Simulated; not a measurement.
in.yaml

```yaml
crystal:
  periodic: [false, false, false]
  atoms:
    - {symbol: Ge, position_ang: [0.000992, 0.001833, 0.000007]}
    - {symbol: H, position_ang: [1.686897, 0.048320, -0.006493]}
    - {symbol: H, position_ang: [-0.882186, 1.438612, 0.011907]}
    - {symbol: H, position_ang: [-0.876194, -1.619018, -0.005894]}
basis:
  gaussian: {orbitals: STO-3G}
total_charge: -1
magnetization: {spin_polarized: true, initial_magnetization: 2}
hamiltonian: {xc: hf}
accuracy: high
scf: {lower_state_search: full}
output: {orbitals: {seedname: orbitals}}
```

```sh
$ dft run in.yaml --threads 1 --pin off --events-out ev --progress --plain --max-ram 2393MiB
```

(1) Roughly how long does this take on 1 thread of Arm Neoverse V2, shared host, and how much host memory?

```
260 factors; integrals over basis functions are off by at most 4.3e-9 eV
mean field evaluation 1: about -55866.8545 eV, gradient 4.5e0 eV
mean field evaluation 2: about -55866.9149 eV, gradient 4.5e0 eV
mean field evaluation 4: about -55867.2806 eV, gradient 7.8e-1 eV
mean field evaluation 8: about -55867.3035 eV, gradient 1.2e-2 eV
mean field evaluation 16: about -55844.7512 eV, gradient 2.6e1 eV
mean field evaluation 32: about -55859.8995 eV, gradient 8.7e-4 eV
mean field evaluation 64: about -55867.2420 eV, gradient 3.4e-3 eV
mean field evaluation 96: about -55858.6173 eV, gradient 8.4e-2 eV
mean field -55867.30355013 eV, -2053.0855372487 hartree, gradient 2.5e-8 eV, S^2 2.046516; 7 other end points of the search recorded, 0 dependent functions left out
reference -55867.30355013 eV, -2053.0855372487 hartree; 19, 17 occupied and 2, 4 virtual orbitals, 260 factors
Total energy: -55867.30355013 eV, -2053.0855372487 hartree
```

## Answers

(1) 0.27 s wall and 0.06 GiB.
